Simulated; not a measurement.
Stretching the C2–S3 bond in COS (SMILES O=C=S) (multiplicity 1 held, fragments rigid). Energies count from the point at 1.562 Å.
Geometry at that point (charge 0, multiplicity 1):
```xyz
3

O      0.00000     0.00000    -1.68049
C      0.00000     0.00000    -0.52503
S      0.00000     0.00000     1.03713
```

R- and RO- levels are restricted; in cc, def2 and unpolarised 6-31G sets they are followed outwards from rest. Active spaces are followed from a long bond inwards. Levels need not reach the same state.

Frozen-core correlation.

Programs: an electronic-structure code (Gaussian orbitals). Values without a source in brackets are computed.

Energies in kcal/mol.

```csv
R (Å),R-HF/cc-pV(D+d)Z,R-CCSDT/cc-pV(D+d)Z,R-CCSDT(Q)/cc-pV(D+d)Z,"FIC-MRCISD+Q on CASSCF(6,5)/cc-pV(D+d)Z"
1.250,107.4,116.7,116.9,115.6
1.406,19.4,23.7,23.8,23.1
1.562,0.0,0.0,0.0,0.0
1.718,9.7,7.1,6.9,7.5
1.875,28.1,25.2,24.9,25.9
2.109,52.2,53.4,53.3,53.8
2.343,66.8,73.2,73.3,72.9
2.734,77.9,87.5,87.6,88.0
3.124,82.3,91.5,91.4,93.7
3.593,84.5,93.2,92.8,96.6
4.218,85.5,94.1,93.5,97.9
4.999,85.9,94.5,93.8,98.5
```

Doubts at one or more of the structures used: a restricted determinant that unrestricted orbitals would lower (R-HF/cc-pV(D+d)Z, R-CCSDT/cc-pV(D+d)Z, R-CCSDT(Q)/cc-pV(D+d)Z).

The program is a quantum-chemistry and plane-wave code.
